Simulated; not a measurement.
**SiO+ (quartet): inputs that go wrong at distance Si1–O2 = 1.539 Å**

2 inputs are run for SiO+ (quartet) as typed; the log has to tell whether the result can be used and what must change.

Method: the settings change from run to run; program: unnamed code, Gaussian basis.

19 further runs of the same task are left out: 12 that didn't finish, 7 set aside as unsound or not needed.

**1. The geometry**

The geometry derives from a PBE0/def2-TZVP stationary point (not a proven minimum). One bond is set to the value named and the two fragments are kept rigid.

2 atoms, charge 1, spin multiplicity 4.

Atoms are counted from 1 here; the program's logs count them from 0.

Bond lengths: Si1–O2 1.539 Å.

As a file:

```xyz
2
charge 1, multiplicity 4
Si    0.00000    0.00000    0.00000
O     0.00000    0.00000    1.53900
```

**2. Input 1**

in.yaml

```yaml
crystal:
  periodic: [false, false, false]
  atoms:
    - {symbol: Si, position_ang: [0.000000, 0.000000, 0.000000]}
    - {symbol: O, position_ang: [0.000000, 0.000000, 1.539000]}
basis:
  gaussian: {orbitals: "6-31++G**"}
total_charge: 1
correlation: {method: sc_nevpt2, electrons: outside_noble_gas, active_space: {window: {electrons: 5, orbitals: 5}}}
magnetization: {spin_polarized: true, initial_magnetization: 3}
```

On the command line:

```sh
dft run in.yaml --threads 1 --pin off --events-out ev --progress --plain --max-ram 2393MiB
```

What it wrote:

```text
Error: invalid value for `correlation.active_space`: it starts from restricted Hartree–Fock orbitals; set hamiltonian.xc: hf without magnetization.spin_polarized
```

Wall time 0.03 s (1 thread of Intel Xeon 6975P-C, shared host).

**Diagnosis.** The run was refused. An active space is asked on unrestricted orbitals. To mend it, drop spin_polarized: true.

**3. Input 2**

in.yaml

```yaml
crystal:
  periodic: [false, false, false]
  atoms:
    - {symbol: Si, position_ang: [0.000000, 0.000000, 0.000000]}
    - {symbol: O, position_ang: [0.000000, 0.000000, 1.539000]}
basis:
  gaussian: {orbitals: def2-SVPD, fitting: {mean_field: def2-universal-jkfit}, point_charges: [{charge: -0.50, position_ang: [3.916, 0.686, -0.550]}]}
total_charge: 1
correlation: {active_space: {window: {electrons: 5, orbitals: 5}}}
magnetization: {spin_polarized: true, initial_magnetization: 3}
```

Same command.

What it wrote:

```text
Error: invalid value for `correlation.active_space`: it starts from restricted Hartree–Fock orbitals; set hamiltonian.xc: hf without magnetization.spin_polarized
```

Run time: 0.03 s. Hardware: 1 thread of Intel Xeon 6975P-C, shared host.

Diagnosis: The run was refused. An active space is asked on unrestricted orbitals. To mend it, drop spin_polarized: true.

**4. Summary**

```csv
input,level,ended,cause,time
1,"NEVPT2(5,5)/6-31++G**",refused,an active space is asked on unrestricted orbitals,0.03 s
2,"CASSCF(5,5)/def2-SVPD",refused,an active space is asked on unrestricted orbitals,0.03 s
```

2 refused.
